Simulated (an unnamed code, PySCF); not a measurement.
Stretching the C2–F1 bond in CF4 (SMILES FC(F)(F)F) (multiplicity 1 held, fragments rigid). Energies count from the point at 1.326 Å.
Geometry at that point (charge 0, multiplicity 1):
```xyz
5

F     -0.05088    -1.03566    -0.82654
C      0.00000     0.00000     0.00000
F     -0.13659     1.12376    -0.69055
F     -0.97996    -0.09483     0.88828
F      1.16743     0.00674     0.62882
```

R- and RO- levels are restricted; in cc, def2 and unpolarised 6-31G sets they are followed outwards from rest. U- levels take the lowest unrestricted solution at each point, which mixes spins at long bonds. Left out are points that failed, MP2 points that dive below the minimum, coupled-cluster points behind a jump of the amplitudes or a sharp parting from full CI or MRCI, small-basis points behind a change of solution, and semi-empirical points at long bonds. Curves can end on different states.

Correlated levels freeze the cores. Rows in 3-21G, 6-31G* carry no dispersion term and start afresh at each structure (6-31G* with six Cartesian d functions).

The values were computed with the unnamed code with Gaussian orbitals; PySCF for 3-21G rows, 6-31G* rows. Each number belongs to the level named beside it.

Energies in kcal/mol.

```
R (Å)  R-HF/3-21G  U-PBE/cc-pVTZ  R-B3LYP/6-31G*  R-B3LYP/cc-pVTZ  R-MP2/cc-pVTZ  R-SCS-MP2/cc-pVTZ
-----  ----------  -------------  --------------  ---------------  -------------  -----------------
1.061        77.3           65.9            66.7             62.0           61.2               61.7
1.193        14.2           13.0            12.4             11.1           10.3               10.5
1.326         0.0            0.0             0.0              0.0            0.0                0.0
1.459         8.7            4.5             6.2              6.4            7.7                7.5
1.591        27.2           16.4            20.2             20.1           22.8               22.5
1.790        60.7           38.4            45.7             44.5           49.4               48.7
1.989        94.4           60.0            70.6             68.3           74.7               73.7
2.321       145.2           89.8           105.2            101.2          109.3              107.6
2.652       186.7          108.2           130.7            125.0          133.5              130.8
3.050       223.5          118.4           151.8            144.1          150.1              145.9
3.580       252.6          124.6           168.2            159.1          154.6              147.3
4.243    left out          127.8        left out            168.5          139.9              126.9
```

Doubts at one or more of the structures used: a restricted determinant that unrestricted orbitals would lower (R-HF/3-21G, R-B3LYP/6-31G*, R-B3LYP/cc-pVTZ, R-MP2/cc-pVTZ, R-SCS-MP2/cc-pVTZ); a spin-contaminated determinant (U-PBE/cc-pVTZ).
